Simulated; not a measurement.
One start relaxed at several levels (unnamed code in cc-pVDZ; correlated levels with the program's default frozen cores; HF unrestricted, PBE0 unrestricted, MP2 restricted, CCSD(T) restricted, FCI restricted): water, multiplicity 1.

```xyz
3

O      0.0001     0.4190    -0.0009
H     -0.7873    -0.1993    -0.0085
H      0.7872    -0.2196     0.0094
```
Charge 0, spin multiplicity 1.

FCI started from a stationary point reached with frozen-core CCSD(T)/cc-pVDZ. Bonds are judged by distance (1.2 times the sum of covalent radii, 1.32 for bridging hydrogen, 1.5 where pieces are held stiffly; atoms across a flat four-ring of two O, N, S or halogen bridges, and doubly bridged s-block atoms, are not joined).

| level | first stationary point | lowering from it (kcal/mol) | final structure | point group | O–H bonds (Å) | lowest mode (cm⁻¹) | rough cost (core-s, shared machine) |
|---|---|---|---|---|---|---|---|
| HF | minimum | 0.0 | same bonds | C2v | 0.946 | 1776 | 2 |
| PBE0 | minimum | 0.0 | same bonds | C2v | 0.965 | 1665 | 4 |
| MP2 | minimum | 0.0 | same bonds | C2v | 0.965 | 1678 | 2 |
| CCSD(T) | minimum | 0.0 | same bonds | C2v | 0.966 | 1690 | 6 |
| FCI | minimum | 0.0 | same bonds | C2v | 0.967 | 1689 | 4000 (from a pre-relaxed start) |

No other multiplicity that converged ends lower.
HF, PBE0: At the end point <S²> = 0.00.
FCI: Full CI is exact only within this basis and frozen core, and gives the lowest state of the symmetry of its starting determinant.
